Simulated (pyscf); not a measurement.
Optimised with ωB97X-D3(BJ)/def2-SVP in PySCF. Correlated levels are frozen-core, on RHF or UHF. ΔMP2 is the change of the MP2 total energy from the triple- to the quadruple-zeta basis.

### Question
What is the homolytic dissociation enthalpy (298 K, CCSD(T)/def2-TZVPP + ΔMP2(QZVPP)) of the C–O bond of H₃C–O–SiH: (SMILES CO[SiH]) [singlet], to CH₃• + [O=SiH]•?

### Answer
C–O to CH₃• + [O=SiH]•: 58.4 kcal/mol. [O=SiH]• is written with a Si=O double bond, which puts the unpaired electron formally on Si rather than on the O of the cut bond; how far it spreads was not checked. Other isomers of H₃C–O–SiH: [singlet] were not searched in full and may lie lower. The CCSD(T) − MP2 part came from the unnamed code, without density fitting, on the same reference.
